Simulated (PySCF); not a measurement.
A series of substituents X on one scaffold: allenyl-X. All species are isolated molecules in the gas phase. One relaxed conformer stands for each flexible species; it need not be the lowest. Strings in code marks are SMILES.

The S1–T1 gap (TDA) from two functionals at the same geometries (PBE0-D3(BJ)/def2-TZVP), both in PySCF: PBE-D3(BJ)/def2-TZVP and ωB97X-D3(BJ)/def2-TZVP. Excitations are Tamm–Dancoff values on a coarser integration grid. The basis has no diffuse functions, so Rydberg states are missing or too high.

| species | PBE-D3(BJ)/def2-TZVP (eV) | ωB97X-D3(BJ)/def2-TZVP (eV) |
|---|---|---|
| X = methyl (`C=C=CC`) | 0.86 | 1.17 |
| X = chloro (`C=C=CCl`) | 0.43 | 0.65 |
| X = bromo | 0.44 | 0.45 |
| X = iodo | 0.47 | 0.52 |
| X = hydroxy | 0.39 | 0.37 |
| X = methylamino (`C=C=CNC`) | 0.34 | 0.35 |

Over these rows, drawn at random from the members with no instability flagged (it was tested for open shells, ions and some series alone), PBE minus ωB97X-D3(BJ): mean -0.09 eV, from -0.31 eV to +0.03 eV.
